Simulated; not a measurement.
## Reading a saddle point

A first-order saddle point of C3H9N, closed shell, PBE0-D4/def2-TZVP, with one imaginary mode of 881i cm⁻¹:

```
13
angstrom
N -1.3017 0.4145 0.3573
C 0.0277 0.0814 -0.4372
H -0.2743 0.1109 -1.4918
C 0.4478 -1.3165 -0.0411
C 0.9003 1.1680 0.0645
H 1.8762 0.8286 0.4106
H 0.9937 2.0230 -0.6054
H -0.6451 1.0818 0.9672
H -1.9478 0.9739 -0.1948
H -1.8039 -0.3621 0.7929
H 0.7252 -1.3375 1.0166
H -0.3273 -2.0675 -0.2200
H 1.3289 -1.5983 -0.6187
```

Program: an electronic-structure code. Basis: def2-TZVPP and def2-QZVPP. Cores are frozen in the correlated methods. Extrapolation: Hartree–Fock as exp(−7.88 √X), correlation as X^−2.97.

**Question.** Which contacts change along the imaginary mode, and what lies on either side? (A judgement: the text doesn't fix the answer.)

**Answer.** The calculation gives: The step is C₃H₉N (CC(C)N) → C₃H₆ (C=CC) + NH₃, with the molecules in contact on both sides. Shortening one way: N1–H8; lengthening the same way: N1–C2, C5–H8.
```csv
pair,one side (Å),saddle (Å),other side (Å)
N1–H8,2.67,1.12,1.01
N1–C2,1.46,1.58,3.44
C5–H8,1.09,1.79,2.82
```

**Question.** Which side is lower, and how far does the saddle lie above each? (To be estimated.)

**Answer.** The calculation gives: The side with N1–C2, C5–H8 short is lower by 0.656 eV; the saddle lies 3.176 eV above it and 2.519 eV above the other (CCSD(T) at an estimated basis limit (MP2 extrapolated from triple and quadruple zeta, plus CCSD(T) − MP2 in triple zeta); electronic energies).

The T1 diagnostic stays at or below 0.013.

For scale, one of the runs: CCSD(T)/def2-TZVPP, 250 basis functions, launched by `dft run in.yaml --threads 4 --pin off --events-out ev --progress --plain --max-ram 9574MiB`. The run took 32 s on 4 CPU threads of an AMD EPYC 9R45 (shared host), with 5.6 GiB of host memory at its peak.
